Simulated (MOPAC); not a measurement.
**One shape, several levels: C3H5N (SMILES CC=C=N)**

Wanted: a comparison of 6 runs (MNDO, PM3, PM6, PM6-D3H4, PM7, RM1) of C3H5N. 

Program for the calculation: MOPAC 23.2.5.

6 further runs of the same task are left out: 1 that didn't finish, 5 set aside as unsound or not needed.

## (1) The molecule

The species is C3H5N (9 atoms), meant as a singlet with charge 0. As SMILES, `CC=C=N`. The shape is that of a PBE0-D4/def2-TZVP optimisation.

Bond lengths: C1–C2 1.499 Å, C2–C3 1.306 Å, C3–N4 1.222 Å, C1–H5 1.094 Å, C1–H6 1.090 Å, C1–H7 1.094 Å, C2–H8 1.085 Å, N4–H9 1.019 Å. Some angles: C1–C2–C3 123.9°, C2–C3–N4 174.2°, C1–C2–H8 119.4°, C3–C2–H8 116.7°, C2–C1–H5 111.3°, C2–C1–H6 111.2°, C2–C1–H7 110.9°, C3–N4–H9 115.4°, H5–C1–H6 108.0°, H5–C1–H7 107.4°.

## (2) Energy and forces at MNDO (run 1)

c3h5n.mop reads:

```
MNDO 1SCF BONDS DISP GRADIENTS AUX(PRECISION=6) THREADS=1
C3H5N

C -0.018800 1 0.625600 1 -1.138400 1
C 0.286800 1 -0.515100 1 -0.215100 1
C 0.132500 1 -0.465400 1 1.080800 1
N 0.103300 1 -0.373600 1 2.298700 1
H -0.795200 1 0.355000 1 -1.859700 1
H -0.362900 1 1.500100 1 -0.585400 1
H 0.869700 1 0.915800 1 -1.706400 1
H 0.651300 1 -1.450400 1 -0.627500 1
H -0.778200 1 -0.638300 1 2.735900 1
```

Started as:

```console
$ mopac c3h5n.mop
```

c3h5n.out:

```text
MOPAC v23.2.5
MNDO CALCULATION RESULTS
[...]
           Empirical Formula: C3 H5 N  =     9 atoms
      MOLECULAR POINT GROUP   :   C1
[...]
     SCF FIELD WAS ACHIEVED
[...]
                              SUM =         37.91997 KCAL/MOL = FINAL HEAT OF FORMATION
          TOTAL ENERGY            =       -660.38344 EV
          ELECTRONIC ENERGY       =      -1950.48905 EV
          CORE-CORE REPULSION     =       1290.10561 EV
          COSMO AREA              =        101.33 SQUARE ANGSTROMS
          COSMO VOLUME            =         82.72 CUBIC ANGSTROMS
          GRADIENT NORM           =         79.98593          =       26.66198 PER ATOM
          IONIZATION POTENTIAL    =          9.421703 EV
          HOMO LUMO ENERGIES (EV) =         -9.422  0.690
          NO. OF FILLED LEVELS    =         11
          MOLECULAR WEIGHT        =         55.0792         POINT GROUP:  C1
[...]
                             CARTESIAN COORDINATES
   1    C       -0.018800000     0.625600000    -1.138400000
   2    C        0.286800000    -0.515100000    -0.215100000
   3    C        0.132500000    -0.465400000     1.080800000
   4    N        0.103300000    -0.373600000     2.298700000
   5    H       -0.795200000     0.355000000    -1.859700000
   6    H       -0.362900000     1.500100000    -0.585400000
   7    H        0.869700000     0.915800000    -1.706400000
   8    H        0.651300000    -1.450400000    -0.627500000
   9    H       -0.778200000    -0.638300000     2.735900000
           Empirical Formula: C3 H5 N  =     9 atoms
      MOLECULAR POINT GROUP   :   C1
[...]
              NET ATOMIC CHARGES AND DIPOLE CONTRIBUTIONS
  ATOM NO.   TYPE          CHARGE      No. of ELECS.   s-Pop       p-Pop
    1          C           0.093417        3.9066     1.19739     2.70919
    2          C          -0.147794        4.1478     1.19009     2.95771
    3          C           0.021877        3.9781     1.22514     2.75298
    4          N          -0.166000        5.1660     1.68482     3.48118
    5          H          -0.003033        1.0030     1.00303
    6          H          -0.005783        1.0058     1.00578
    7          H          -0.000386        1.0004     1.00039
    8          H           0.078004        0.9220     0.92200
    9          H           0.129697        0.8703     0.87030
 DIPOLE           X         Y         Z       TOTAL
 POINT-CHG.    -0.501    -0.094    -0.562     0.759
 HYBRID        -0.743    -0.399    -0.313     0.899
 SUM           -1.244    -0.494    -0.874     1.598
[...]
 * JOB ENDED NORMALLY *
[...]
```

Wall time 0.04 s (1 thread of Intel Xeon Platinum 8259CL at 2.50GHz (Skylake/Cascade Lake), shared host).

## (3) Energy and gradient at PM3 (run 2)

job.mop reads:

```
DISP BONDS GRADIENTS 1SCF PM3 AUX(PRECISION=6) T=10M THREADS=1
C3H5N gradient

C     -0.018800 +1     0.625600 +1    -1.138400 +1
C      0.286800 +1    -0.515100 +1    -0.215100 +1
C      0.132500 +1    -0.465400 +1     1.080800 +1
N      0.103300 +1    -0.373600 +1     2.298700 +1
H     -0.795200 +1     0.355000 +1    -1.859700 +1
H     -0.362900 +1     1.500100 +1    -0.585400 +1
H      0.869700 +1     0.915800 +1    -1.706400 +1
H      0.651300 +1    -1.450400 +1    -0.627500 +1
H     -0.778200 +1    -0.638300 +1     2.735900 +1
```

Started as:

```console
$ mopac job.mop
```

job.out:

```text
MOPAC v23.2.5
PM3 CALCULATION RESULTS
[...]
           Empirical Formula: C3 H5 N  =     9 atoms
      MOLECULAR POINT GROUP   :   C1
[...]
     SCF FIELD WAS ACHIEVED
[...]
                              SUM =         40.63840 KCAL/MOL = FINAL HEAT OF FORMATION
          TOTAL ENERGY            =       -593.33629 EV
          ELECTRONIC ENERGY       =      -1855.77408 EV
          CORE-CORE REPULSION     =       1262.43780 EV
          COSMO AREA              =        101.33 SQUARE ANGSTROMS
          COSMO VOLUME            =         82.72 CUBIC ANGSTROMS
          GRADIENT NORM           =         86.86368          =       28.95456 PER ATOM
          IONIZATION POTENTIAL    =          8.928672 EV
          HOMO LUMO ENERGIES (EV) =         -8.929  0.920
          NO. OF FILLED LEVELS    =         11
          MOLECULAR WEIGHT        =         55.0792         POINT GROUP:  C1
[...]
                             CARTESIAN COORDINATES
   1    C       -0.018800000     0.625600000    -1.138400000
   2    C        0.286800000    -0.515100000    -0.215100000
   3    C        0.132500000    -0.465400000     1.080800000
   4    N        0.103300000    -0.373600000     2.298700000
   5    H       -0.795200000     0.355000000    -1.859700000
   6    H       -0.362900000     1.500100000    -0.585400000
   7    H        0.869700000     0.915800000    -1.706400000
   8    H        0.651300000    -1.450400000    -0.627500000
   9    H       -0.778200000    -0.638300000     2.735900000
           Empirical Formula: C3 H5 N  =     9 atoms
      MOLECULAR POINT GROUP   :   C1
[...]
              NET ATOMIC CHARGES AND DIPOLE CONTRIBUTIONS
  ATOM NO.   TYPE          CHARGE      No. of ELECS.   s-Pop       p-Pop
    1          C          -0.027055        4.0271     1.11668     2.91037
    2          C          -0.191813        4.1918     1.15950     3.03232
    3          C          -0.123471        4.1235     1.24083     2.88264
    4          N           0.026295        4.9737     1.53675     3.43695
    5          H           0.038802        0.9612     0.96120
    6          H           0.036203        0.9638     0.96380
    7          H           0.042453        0.9575     0.95755
    8          H           0.121761        0.8782     0.87824
    9          H           0.076825        0.9232     0.92318
 DIPOLE           X         Y         Z       TOTAL
 POINT-CHG.    -0.268     0.052    -0.158     0.315
 HYBRID        -0.977    -0.451    -0.422     1.156
 SUM           -1.244    -0.399    -0.580     1.430
[...]
 * JOB ENDED NORMALLY *
[...]
```

It took 0.04 s on 1 thread of Intel Xeon Platinum 8259CL at 2.50GHz (Skylake/Cascade Lake), shared host.

Run 3 isn't shown in full; the table further down has it.

## (4) Energy and forces at PM6-D3H4 (run 4)

input.mop reads:

```
PM6-D3H4 1SCF BONDS GRADIENTS DISP THREADS=1 AUX(PRECISION=6)
C3H5N charge 0

C     -0.018800 1     0.625600 1    -1.138400 1
C      0.286800 1    -0.515100 1    -0.215100 1
C      0.132500 1    -0.465400 1     1.080800 1
N      0.103300 1    -0.373600 1     2.298700 1
H     -0.795200 1     0.355000 1    -1.859700 1
H     -0.362900 1     1.500100 1    -0.585400 1
H      0.869700 1     0.915800 1    -1.706400 1
H      0.651300 1    -1.450400 1    -0.627500 1
H     -0.778200 1    -0.638300 1     2.735900 1
```

Started as:

```console
$ mopac input.mop
```

input.out:

```text
MOPAC v23.2.5
PM6-D3H4 CALCULATION RESULTS
[...]
           Empirical Formula: C3 H5 N  =     9 atoms
      MOLECULAR POINT GROUP   :   C1
[...]
     SCF FIELD WAS ACHIEVED
[...]
     *    WARNING - An energy term is incorrect or missing!
     *    FINAL HEAT OF FORMATION     =     41.57202 KCAL/MOL
     *    SUM OF CONTRIBUTIONS TO HoF =     40.13967 KCAL/MOL
     *                     DIFFERENCE =      1.43235 KCAL/MOL
          TOTAL ENERGY            =       -613.71077 EV
          ELECTRONIC ENERGY       =      -1925.77395 EV
          CORE-CORE REPULSION     =       1312.06319 EV
          COSMO AREA              =        101.33 SQUARE ANGSTROMS
          COSMO VOLUME            =         82.72 CUBIC ANGSTROMS
          GRADIENT NORM           =        193.87228          =       64.62409 PER ATOM
          IONIZATION POTENTIAL    =          9.164912 EV
          HOMO LUMO ENERGIES (EV) =         -9.165  0.873
          NO. OF FILLED LEVELS    =         11
          MOLECULAR WEIGHT        =         55.0792         POINT GROUP:  C1
[...]
                             CARTESIAN COORDINATES
   1    C       -0.018800000     0.625600000    -1.138400000
   2    C        0.286800000    -0.515100000    -0.215100000
   3    C        0.132500000    -0.465400000     1.080800000
   4    N        0.103300000    -0.373600000     2.298700000
   5    H       -0.795200000     0.355000000    -1.859700000
   6    H       -0.362900000     1.500100000    -0.585400000
   7    H        0.869700000     0.915800000    -1.706400000
   8    H        0.651300000    -1.450400000    -0.627500000
   9    H       -0.778200000    -0.638300000     2.735900000
           Empirical Formula: C3 H5 N  =     9 atoms
      MOLECULAR POINT GROUP   :   C1
[...]
              NET ATOMIC CHARGES AND DIPOLE CONTRIBUTIONS
  ATOM NO.   TYPE          CHARGE      No. of ELECS.   s-Pop       p-Pop
    1          C          -0.393367        4.3934     1.06901     3.32436
    2          C          -0.288767        4.2888     1.08022     3.20855
    3          C           0.150915        3.8491     1.10649     2.74260
    4          N          -0.352326        5.3523     1.65984     3.69248
    5          H           0.152763        0.8472     0.84724
    6          H           0.149970        0.8500     0.85003
    7          H           0.156055        0.8439     0.84395
    8          H           0.179345        0.8207     0.82065
    9          H           0.245412        0.7546     0.75459
 DIPOLE           X         Y         Z       TOTAL
 POINT-CHG.    -0.990    -0.147    -1.038     1.442
 HYBRID        -0.692    -0.261    -0.055     0.741
 SUM           -1.682    -0.408    -1.094     2.048
[...]
 * JOB ENDED NORMALLY *
[...]
```

Run time: 0.04 s. Hardware: 1 thread of Intel Xeon Platinum 8259CL at 2.50GHz (Skylake/Cascade Lake), shared host.

Run 5 isn't shown in full; the table further down has it.

## (5) Energy and gradient at RM1 (run 6)

job.mop reads:

```
RM1 GRADIENTS 1SCF DISP BONDS AUX(PRECISION=6) T=10M THREADS=1
RM1 gradient

C     -0.018800 1     0.625600 1    -1.138400 1
C      0.286800 1    -0.515100 1    -0.215100 1
C      0.132500 1    -0.465400 1     1.080800 1
N      0.103300 1    -0.373600 1     2.298700 1
H     -0.795200 1     0.355000 1    -1.859700 1
H     -0.362900 1     1.500100 1    -0.585400 1
H      0.869700 1     0.915800 1    -1.706400 1
H      0.651300 1    -1.450400 1    -0.627500 1
H     -0.778200 1    -0.638300 1     2.735900 1
```

Started as:

```console
$ mopac job.mop
```

job.out:

```text
MOPAC v23.2.5
RM1 CALCULATION RESULTS
[...]
           Empirical Formula: C3 H5 N  =     9 atoms
      MOLECULAR POINT GROUP   :   C1
[...]
     SCF FIELD WAS ACHIEVED
[...]
                              SUM =         37.72429 KCAL/MOL = FINAL HEAT OF FORMATION
          TOTAL ENERGY            =       -655.28558 EV
          ELECTRONIC ENERGY       =      -1958.34051 EV
          CORE-CORE REPULSION     =       1303.05492 EV
          COSMO AREA              =        101.33 SQUARE ANGSTROMS
          COSMO VOLUME            =         82.72 CUBIC ANGSTROMS
          GRADIENT NORM           =         40.00353          =       13.33451 PER ATOM
          IONIZATION POTENTIAL    =          8.953990 EV
          HOMO LUMO ENERGIES (EV) =         -8.954  1.039
          NO. OF FILLED LEVELS    =         11
          MOLECULAR WEIGHT        =         55.0792         POINT GROUP:  C1
[...]
                             CARTESIAN COORDINATES
   1    C       -0.018800000     0.625600000    -1.138400000
   2    C        0.286800000    -0.515100000    -0.215100000
   3    C        0.132500000    -0.465400000     1.080800000
   4    N        0.103300000    -0.373600000     2.298700000
   5    H       -0.795200000     0.355000000    -1.859700000
   6    H       -0.362900000     1.500100000    -0.585400000
   7    H        0.869700000     0.915800000    -1.706400000
   8    H        0.651300000    -1.450400000    -0.627500000
   9    H       -0.778200000    -0.638300000     2.735900000
           Empirical Formula: C3 H5 N  =     9 atoms
      MOLECULAR POINT GROUP   :   C1
[...]
              NET ATOMIC CHARGES AND DIPOLE CONTRIBUTIONS
  ATOM NO.   TYPE          CHARGE      No. of ELECS.   s-Pop       p-Pop
    1          C          -0.095776        4.0958     1.13734     2.95844
    2          C          -0.236341        4.2363     1.16367     3.07267
    3          C           0.081418        3.9186     1.18673     2.73185
    4          N          -0.273958        5.2740     1.69620     3.57775
    5          H           0.062035        0.9380     0.93796
    6          H           0.058822        0.9412     0.94118
    7          H           0.064083        0.9359     0.93592
    8          H           0.135314        0.8647     0.86469
    9          H           0.204404        0.7956     0.79560
 DIPOLE           X         Y         Z       TOTAL
 POINT-CHG.    -0.814    -0.151    -0.801     1.152
 HYBRID        -0.656    -0.319    -0.101     0.737
 SUM           -1.470    -0.470    -0.901     1.787
[...]
 * JOB ENDED NORMALLY *
[...]
```

It took 0.04 s on 1 thread of Intel Xeon Platinum 8259CL at 2.50GHz (Skylake/Cascade Lake), shared host.

## (6) All runs side by side

| run | level | heat of formation (kcal/mol) | dipole moment (D) | HOMO energy (eV) | LUMO energy (eV) | wall time |
| --- | --- | --- | --- | --- | --- | --- |
| 1 | MNDO | 37.92 | 1.60 | -9.42 | 0.69 | 0.04 s |
| 2 | PM3 | 40.64 | 1.43 | -8.93 | 0.92 | 0.04 s |
| 3 | PM6 | 36.22 | 2.05 | -9.16 | 0.87 | 0.06 s |
| 4 | PM6-D3H4 | 41.57 | 2.05 | -9.16 | 0.87 | 0.04 s |
| 5 | PM7 | 34.29 | 2.12 | -9.33 | 0.74 | 0.04 s |
| 6 | RM1 | 37.72 | 1.79 | -8.95 | 1.04 | 0.04 s |

## (7) Outcome

| quantity | value |
| --- | --- |
| run 6: total energy | -24.08130 Eh |
| run 6: dipole moment | 1.79 D |
| run 6: HOMO energy | -8.95 eV |
| run 6: LUMO energy | 1.04 eV |
| run 6: HOMO–LUMO gap | 9.99 eV |
| run 6: heat of formation at this unrelaxed shape | 37.7 kcal/mol |
| run 6: largest force on an atom | 1.030 eV/Å |

The dipole moment (its size) runs from 1.43 D (PM3) to 2.12 D (PM7). The HOMO–LUMO gap runs from 9.85 eV (PM3) to 10.11 eV (MNDO). Force-field and semi-empirical energies have zeros of their own, so their totals don't compare. All runs together took 0.26 s, the longest 0.06 s.
